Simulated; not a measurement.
The gradient vanishes at this geometry of SH2.

```xyz
3

S      0.0000     0.0000     0.0000
H      0.0000     0.0000     1.3244
H      0.0000     0.0000    -1.3244
```
Charge 0, spin multiplicity 1.

Q: Is this stationary point a minimum or a saddle point for PBE/def2-TZVP, restricted? Give the evidence from the Hessian.

A: Saddle of order 2, 1726i, 1726i cm⁻¹. Modes (cm⁻¹): 1726i, 1726i, 2752, 2909. The lowest imaginary mode moves mainly H2, H3. Stepping along it and relaxing lowers the energy by 278.8 kJ/mol: the bonds are kept, in a shape that is bent, 92° (that point against this one: sorted bond angles differing by up to 88°), and the point group is then C2v (minimum).
